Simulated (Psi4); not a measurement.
# C2H3Cl2F (1,1-dichloro-1-fluoroethane) at OMP2/6-31G(d) (density fitting for correlation, spherical functions)

Aim: the vertical ionisation energy of C2H3Cl2F (1,1-dichloro-1-fluoroethane) at OMP2/6-31G* (density fitting for correlation, spherical functions), from 2 runs. The job is set up through a Python script.

Program for the calculation: Psi4 1.11.

3 further runs of the same task are left out: 1 that didn't finish, 2 set aside as unsound or not needed.

### 1 The system as given

The species is C2H3Cl2F (8 atoms), meant as a singlet with charge 0. SMILES: `CC(F)(Cl)Cl`. Geometry: relaxed at PBE0-D4/def2-TZVP.

Bond lengths: C1–C2 1.502 Å, C2–F3 1.348 Å, C2–Cl4 1.776 Å, C2–Cl5 1.776 Å, C1–H6 1.091 Å, C1–H7 1.091 Å, C1–H8 1.088 Å. Some angles: C1–C2–F3 110.1°, C1–C2–Cl4 111.1°, C1–C2–Cl5 111.1°, F3–C2–Cl4 107.6°, F3–C2–Cl5 107.6°, Cl4–C2–Cl5 109.3°, C2–C1–H6 108.9°, C2–C1–H7 108.9°, C2–C1–H8 110.1°, H6–C1–H7 109.8°.

### 2 A single-point energy at OMP2/6-31G(d) (density fitting for correlation, spherical functions)

The input, job.py:

```python
import psi4

psi4.set_memory('1600 MB')
psi4.set_num_threads(1)
psi4.core.set_output_file('c2h3cl2f.out', False)

geom = psi4.geometry("""
0 1
C     -0.133500    -0.505900     0.646300
C      0.199400     0.391300    -0.511300
F      1.523600     0.643200    -0.537400
Cl    -0.232400    -0.372700    -2.055900
Cl    -0.641100     1.950200    -0.373000
H      0.163400    -0.011800     1.572000
H      0.414900    -1.442000     0.535900
H     -1.202100    -0.709300     0.667600
units angstrom
symmetry c1
""")

psi4.set_options({
    'basis': '6-31G*',
    'puream': True,
    'e_convergence': 1e-09,
    'd_convergence': 1e-08,
    'scf_type': 'pk',
    'num_frozen_docc': 13,
})

e, wfn = psi4.energy('omp2', molecule=geom, return_wfn=True)
print(f'omp2 energy: {e:.10f} Eh')
for k, v in sorted(psi4.core.scalar_variables().items()):
    print(f'{k:45s} {v:18.10f}')
```

Started as:

```
$ python job.py
```

c2h3cl2f.out:

```text
[...]
  Running in c1 symmetry.
[...]
  Nuclear repulsion =  300.005224811808034
[...]
  Multiplicity = 1
[...]
  Nalpha       = 29
  Nbeta        = 29
[...]
    Number of basis functions: 84
[...]
   @RHF iter   1: -1095.74649799849317   -2.63958e-01   5.62627e-03 ADIIS/DIIS
[...]
   @RHF iter  12: -1095.86793758208751   -1.59162e-12   3.25885e-09 DIIS
[...]
    Orbital Energies [Eh]
    ---------------------
    Doubly Occupied:
       1A   -104.835331     2A   -104.835315     3A    -26.333167
       4A    -11.459302     5A    -11.258402     6A    -10.576026
       7A    -10.576007     8A     -8.044489     9A     -8.044480
      10A     -8.040908    11A     -8.040902    12A     -8.040867
      13A     -8.040862    14A     -1.659590    15A     -1.206977
      16A     -1.111202    17A     -1.032432    18A     -0.860426
      19A     -0.736588    20A     -0.735218    21A     -0.715838
      22A     -0.621086    23A     -0.590776    24A     -0.579472
      25A     -0.536316    26A     -0.495327    27A     -0.471287
      28A     -0.471019    29A     -0.451083
[...]
  @RHF Final Energy: -1095.86793758208751
   => Energetics <=
    Nuclear Repulsion Energy =            300.0052248118080342
    One-Electron Energy =               -2110.9449373208021825
    Two-Electron Energy =                 715.0717749269065280
    Total Energy =                      -1095.8679375820875066
[...]
 Multipole Moments:
 ------------------------------------------------------------------------------------
     Multipole            Electronic (a.u.)      Nuclear  (a.u.)        Total (a.u.)
 ------------------------------------------------------------------------------------
 L = 1.  Multiply by 2.5417464519 to convert [e a0] to [Debye]
 Dipole X            :          0.9818513           -1.2219839           -0.2401326
 Dipole Y            :          3.5739147           -4.0997213           -0.5258067
 Dipole Z            :         -4.6946905            5.3622794            0.6675888
 Magnitude           :                                                    0.8830692
[...]
	Warning: cc_lambda option is changed to TRUE
	For this residual convergence, default PCG convergence is:     1.00e-07
[...]
	DF-MP2 Total Energy (a.u.)         : -1096.55743491537714
[...]
	DF-MP2 Total Energy (a.u.)         : -1096.56627682888779
[...]
	DF-OMP2 Total Energy (a.u.)        : -1096.56627682889257
[...]
```

On the terminal:

```text
omp2 energy: -1096.5662768289 Eh
CURRENT CORRELATION ENERGY                         -0.6983392468
CURRENT ENERGY                                  -1096.5662768289
CURRENT REFERENCE ENERGY                        -1095.8679375821
DD SOLVATION ENERGY                                 0.0000000000
HF KINETIC ENERGY                                1096.1686526315
HF POTENTIAL ENERGY                             -2192.0365902136
HF TOTAL ENERGY                                 -1095.8679375821
HF VIRIAL RATIO                                     1.9997256672
MP2 CORRELATION ENERGY                             -0.6894973333
MP2 DOUBLES ENERGY                                 -0.6894973333
MP2 SINGLES ENERGY                                  0.0000000000
MP2 TOTAL ENERGY                                -1096.5574349154
NUCLEAR REPULSION ENERGY                          300.0052248118
OMP2 CORRELATION ENERGY                            -0.6983392468
OMP2 REFERENCE CORRECTION ENERGY                    0.0084352669
OMP2 TOTAL ENERGY                               -1096.5662768289
ONE-ELECTRON ENERGY                             -2110.9449373208
PCM POLARIZATION ENERGY                             0.0000000000
PE ENERGY                                           0.0000000000
SCF ITERATION ENERGY                            -1095.8679375821
SCF ITERATIONS                                     12.0000000000
SCF TOTAL ENERGY                                -1095.8679375821
SCS(N)-MP2 CORRELATION ENERGY                    1095.8679375821
SCS(N)-MP2 TOTAL ENERGY                             0.0000000000
SCS(N)-OMP2 CORRELATION ENERGY                   1095.8679375821
SCS(N)-OMP2 TOTAL ENERGY                            0.0000000000
SCS-MP2 CORRELATION ENERGY                       1095.8679375821
SCS-MP2 TOTAL ENERGY                                0.0000000000
SCS-OMP2 CORRELATION ENERGY                      1095.8679375821
SCS-OMP2 TOTAL ENERGY                               0.0000000000
SOS-MP2 CORRELATION ENERGY                       1095.8679375821
SOS-MP2 TOTAL ENERGY                                0.0000000000
SOS-OMP2 CORRELATION ENERGY                      1095.8679375821
SOS-OMP2 TOTAL ENERGY                               0.0000000000
TWO-ELECTRON ENERGY                               715.0717749269
```

It took 32 s on 1 thread of Intel Xeon Platinum 8488C (Sapphire Rapids), shared host; peak memory 0.3 GiB.

### 3 The doublet cation at the same level

The input, c2h3cl2f.xyz:

```xyz
8
C2H3Cl2F
C     -0.133500    -0.505900     0.646300
C      0.199400     0.391300    -0.511300
F      1.523600     0.643200    -0.537400
Cl    -0.232400    -0.372700    -2.055900
Cl    -0.641100     1.950200    -0.373000
H      0.163400    -0.011800     1.572000
H      0.414900    -1.442000     0.535900
H     -1.202100    -0.709300     0.667600
```

The input, c2h3cl2f.py:

```python
import psi4

psi4.set_memory('1600 MB')
psi4.set_num_threads(1)
psi4.set_output_file('psi4.out', False)

with open('c2h3cl2f.xyz') as f:
    atoms = ''.join(f.readlines()[2:])
geom = psi4.geometry('1 2\n' + atoms + 'symmetry c1')

options = {'basis': '6-31G*', 'reference': 'uhf', 'puream': True, 'e_convergence': 1e-09, 'd_convergence': 1e-08, 'scf_type': 'pk', 'num_frozen_docc': 13, 'maxiter': 100}
psi4.set_options(options)

e = psi4.energy("omp2")
print(f'omp2 energy: {e:.10f} Eh')
for k, v in sorted(psi4.core.scalar_variables().items()):
    print(f'{k:45s} {v:18.10f}')
```

Started as:

```
$ python c2h3cl2f.py
```

psi4.out:

```text
[...]
  Running in c1 symmetry.
[...]
  Nuclear repulsion =  300.005224811808034
[...]
  Multiplicity = 2
[...]
  Nalpha       = 29
  Nbeta        = 28
[...]
    Number of basis functions: 84
[...]
   @UHF iter   1: -1095.29860459662154    1.83936e-01   6.31684e-03 DIIS/ADIIS
[...]
   @UHF iter  25: -1095.45686658940872   -1.81899e-12   7.43001e-09 DIIS
[...]
   @S^2 Observed:                7.866634473E-01
[...]
    Orbital Energies [Eh]
    ---------------------
    Alpha Occupied:
       1A   -105.146504     2A   -105.146479     3A    -26.546596
       4A    -11.696021     5A    -11.444541     6A    -10.883369
       7A    -10.883343     8A     -8.361977     9A     -8.361955
      10A     -8.347349    11A     -8.347329    12A     -8.344713
      13A     -8.344693    14A     -1.870499    15A     -1.488333
      16A     -1.412683    17A     -1.249713    18A     -1.082019
      19A     -0.965658    20A     -0.962880    21A     -0.930337
      22A     -0.842120    23A     -0.835398    24A     -0.784932
      25A     -0.783055    26A     -0.762131    27A     -0.760437
      28A     -0.739182    29A     -0.729356
    Alpha Virtual:
[...]
  @UHF Final Energy: -1095.45686658940872
   => Energetics <=
    Nuclear Repulsion Energy =            300.0052248118080342
    One-Electron Energy =               -2096.0539469535324315
    Two-Electron Energy =                 700.5918555523155646
    Total Energy =                      -1095.4568665894087189
  UHF NO Occupations:
  HONO-2 :   27  A 1.9987931
  HONO-1 :   28  A 1.9839895
[...]
 Multipole Moments:
 ------------------------------------------------------------------------------------
     Multipole            Electronic (a.u.)      Nuclear  (a.u.)        Total (a.u.)
 ------------------------------------------------------------------------------------
 L = 1.  Multiply by 2.5417464519 to convert [e a0] to [Debye]
 Dipole X            :          0.4527175           -1.2219839           -0.7692664
 Dipole Y            :          3.7339766           -4.0997213           -0.3657447
 Dipole Z            :         -5.0439844            5.3622794            0.3182949
 Magnitude           :                                                    0.9093138
[...]
	Warning: cc_lambda option is changed to TRUE
	For this residual convergence, default PCG convergence is:     1.00e-07
[...]
	DF-SCS-MP2 Total Energy (a.u.)     : -1096.12077669343785
	DF-SOS-MP2 Total Energy (a.u.)     : -1096.10913729709205
[...]
	DF-SCS-OMP2 Total Energy (a.u.)    : -1096.13156675043751
	DF-SOS-OMP2 Total Energy (a.u.)    : -1096.06655556943247
	DF-SCS(N)-OMP2 Total Energy (a.u.) : -1095.78567902170880
[...]
	DF-OMP2 Total Energy (a.u.)        : -1096.15756651396691
[...]
```

It took 2.1 min on 1 thread of Intel Xeon Platinum 8488C (Sapphire Rapids), shared host; peak memory 0.3 GiB.

### 4 Results

Level: OMP2/6-31G* (density fitting for correlation, spherical functions), 13 core orbitals frozen.

| quantity | value |
| --- | --- |
| singlet C2H3Cl2F: total energy | -1096.56628 Eh |
| singlet C2H3Cl2F: HOMO energy (Hartree–Fock orbitals) | -12.27 eV |
| singlet C2H3Cl2F: LUMO energy (Hartree–Fock orbitals) | 4.10 eV |
| singlet C2H3Cl2F: HOMO–LUMO gap (Hartree–Fock orbitals) | 16.37 eV |
| singlet C2H3Cl2F: correlation energy (13 core orbitals frozen) | -698.3 mEh |
| doublet cation: total energy | -1096.15757 Eh |
| doublet cation: HOMO energy (Hartree–Fock orbitals) (highest over α and β) | -17.72 eV |
| doublet cation: LUMO energy (Hartree–Fock orbitals) (lowest over α and β) | -10.10 eV |
| doublet cation: correlation energy (13 core orbitals frozen) | -700.7 mEh |
| doublet cation: ⟨S²⟩ of the reference determinant | 0.787 |
| vertical ionisation energy (to the doublet cation) | 11.122 eV |

In words: The vertical ionisation energy comes to 11.12 eV (1073 kJ/mol).
